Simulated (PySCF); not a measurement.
**One shape, several levels: C2H5N (aziridine)**

We compute a comparison of 6 runs (B3LYP/6-31G*, B3LYP/def2-SVPD, CAM-B3LYP/def2-SVPD, PBE0/def2-SVPD, TPSS/def2-SVPD, wB97X/def2-SVPD) of C2H5N (aziridine). The job is set up through a Python script.

Program for the calculation: PySCF 2.14.0.

2 further runs of the same task are left out: 2 set aside as unsound or not needed.

### Step 1. The system as given

The species is C2H5N (8 atoms), meant as a singlet with charge 0. SMILES: `C1CN1`. The coordinates come from a GFN2-xTB relaxation.

Bond lengths: C1–C2 1.477 Å, C1–N3 1.443 Å, C2–N3 1.444 Å, C1–H4 1.084 Å, C1–H5 1.081 Å, C2–H6 1.081 Å, C2–H7 1.084 Å, N3–H8 1.015 Å. Some angles: C1–C2–N3 59.2°, C2–C1–N3 59.2°, C1–N3–C2 61.5°, C1–C2–H6 119.0°, C1–C2–H7 118.9°, N3–C2–H6 114.6°, N3–C2–H7 119.8°, C2–C1–H4 118.9°, C2–C1–H5 119.0°, N3–C1–H4 119.8°.

### Step 2. The energy at B3LYP/6-31G(d) (spherical functions) (run 1)

Contents of job.py:

```python
from pyscf import gto, dft

mol = gto.M(
    atom=[
    ('C', (-0.440320, 0.368180, -0.532490)),
    ('C', (0.705550, 0.036090, 0.338370)),
    ('N', (-0.631410, -0.384560, 0.684110)),
    ('H', (-0.530100, -0.127020, -1.492860)),
    ('H', (-0.842500, 1.371820, -0.509460)),
    ('H', (1.116380, 0.804500, 0.978980)),
    ('H', (1.429340, -0.695250, -0.003690)),
    ('H', (-0.806940, -1.373750, 0.537050)),
],
    verbose=3,
    basis='6-31g*',
    max_memory=1860,
)

mf = dft.RKS(mol, xc='b3lyp')
mf.conv_tol = 1e-10
mf.grids.level = 5
mf.kernel()
if not mf.converged:
    mf = mf.newton().run(mf.mo_coeff, mf.mo_occ)

e_tot = mf.e_tot
print('E = %.10f Eh' % e_tot)
```

Started as:

```
$ OMP_NUM_THREADS=1 python job.py
```

Log:

```text
converged SCF energy = -133.91551718906
E = -133.9155171891 Eh
```

It took 28 s on 1 thread of Intel Xeon at 2.50GHz (Skylake/Cascade Lake), shared host; peak memory 0.29 GiB.

### Step 3. A single-point energy at B3LYP/def2-SVPD (run 2)

Contents of mol.xyz:

```xyz
8

C     -0.440320     0.368180    -0.532490
C      0.705550     0.036090     0.338370
N     -0.631410    -0.384560     0.684110
H     -0.530100    -0.127020    -1.492860
H     -0.842500     1.371820    -0.509460
H      1.116380     0.804500     0.978980
H      1.429340    -0.695250    -0.003690
H     -0.806940    -1.373750     0.537050
```

Contents of input.py:

```python
from pyscf import gto, dft

mol = gto.M(
    atom='mol.xyz',
    verbose=4,
    basis='def2-svpd',
    max_memory=1860,
)

ks = dft.RKS(mol)
ks.xc = 'b3lyp'
ks.grids.level = 5
ks.conv_tol = 1e-10
ks.kernel()
if not ks.converged:
    ks = ks.newton().run(ks.mo_coeff, ks.mo_occ)

e_final = ks.e_tot
print(f'total energy: {e_final:.8f} hartree')
```

Started as:

```
$ OMP_NUM_THREADS=1 python input.py
```

Log:

```text
PySCF version 2.14.0

[... 74 lines left out ...]
converged SCF energy = -133.834527519264
total energy: -133.83452752 hartree
```

It took 53 s on 1 thread of Intel Xeon at 2.50GHz (Skylake/Cascade Lake), shared host; peak memory 0.49 GiB.

Run 3 isn't shown in full; the table further down has it.

### Step 4. The energy at PBE0/def2-SVPD (run 4)

Contents of input.py:

```python
# aziridine
from pyscf import gto, dft

system = gto.M(
    atom='''
C     -0.440320     0.368180    -0.532490
C      0.705550     0.036090     0.338370
N     -0.631410    -0.384560     0.684110
H     -0.530100    -0.127020    -1.492860
H     -0.842500     1.371820    -0.509460
H      1.116380     0.804500     0.978980
H      1.429340    -0.695250    -0.003690
H     -0.806940    -1.373750     0.537050
''',
    verbose=3,
    max_memory=1860,
    spin=0,
    basis='def2-svpd',
)

myscf = dft.RKS(system, xc='pbe0')
myscf.grids.level = 5
myscf.conv_tol = 1e-10
myscf.kernel()
if not myscf.converged:
    myscf = myscf.newton().run(myscf.mo_coeff, myscf.mo_occ)

energy = myscf.e_tot
print('E(%s) = %.9f' % ('PBE0', energy))
```

Started as:

```
$ OMP_NUM_THREADS=1 python input.py
```

Log:

```text
converged SCF energy = -133.675053569863
E(PBE0) = -133.675053570
```

It took 65 s on 1 thread of Intel Xeon at 2.50GHz (Skylake/Cascade Lake), shared host; peak memory 0.49 GiB.

Run 5 isn't shown in full; the table further down has it.

### Step 5. A single-point energy at wB97X/def2-SVPD (run 6)

Contents of run.py:

```python
from pyscf import gto, dft

molecule = gto.Mole()
molecule.atom = '''
C     -0.440320     0.368180    -0.532490
C      0.705550     0.036090     0.338370
N     -0.631410    -0.384560     0.684110
H     -0.530100    -0.127020    -1.492860
H     -0.842500     1.371820    -0.509460
H      1.116380     0.804500     0.978980
H      1.429340    -0.695250    -0.003690
H     -0.806940    -1.373750     0.537050
'''
molecule.verbose = 3
molecule.max_memory = 1860
molecule.basis = 'def2-svpd'
molecule.build()

calc0 = dft.RKS(molecule)
calc0.xc = 'wb97x'
calc0.conv_tol = 1e-10
calc0.grids.level = 5
calc0.kernel()
if not calc0.converged:
    calc0 = calc0.newton().run(calc0.mo_coeff, calc0.mo_occ)

energy = calc0.e_tot
print(f'total energy: {energy:.8f} hartree')
```

Started as:

```
$ OMP_NUM_THREADS=1 python run.py
```

Log:

```text
converged SCF energy = -133.799008931966
total energy: -133.79900893 hartree
```

Run time: 62 s. Hardware: 1 thread of Intel Xeon at 2.50GHz (Skylake/Cascade Lake), shared host; peak memory 0.5 GiB.

### Step 6. The series

| run | level | energy (Eh) | dipole moment (D) | HOMO energy (eV) | LUMO energy (eV) | wall time |
| --- | --- | --- | --- | --- | --- | --- |
| 1 | B3LYP/6-31G* (spherical functions) | -133.915517 | 1.66 | -6.42 | 2.30 | 28 s |
| 2 | B3LYP/def2-SVPD | -133.834528 | 1.59 | -6.84 | 0.63 | 53 s |
| 3 | CAM-B3LYP/def2-SVPD | -133.758718 | 1.64 | -8.52 | 1.59 | 72 s |
| 4 | PBE0/def2-SVPD | -133.675054 | 1.58 | -7.08 | 0.97 | 65 s |
| 5 | TPSS/def2-SVPD | -133.860026 | 1.53 | -5.70 | 0.46 | 1.7 min |
| 6 | wB97X/def2-SVPD | -133.799009 | 1.64 | -9.56 | 2.89 | 62 s |

### Step 7. Summary of results

```
            quantity          value
 run 6: total energy  -133.79901 Eh
run 6: dipole moment         1.64 D
  run 6: HOMO energy       -9.56 eV
  run 6: LUMO energy        2.89 eV
run 6: HOMO–LUMO gap       12.45 eV
```

The dipole moment (its size) runs from 1.53 D (TPSS/def2-SVPD) to 1.66 D (B3LYP/6-31G*). The two ends differ in method and basis. The HOMO–LUMO gap runs from 6.16 eV (TPSS/def2-SVPD) to 12.45 eV (wB97X/def2-SVPD). Totals of different functionals can't be ranked against each other. All runs together took 6.4 min, the longest 1.7 min.
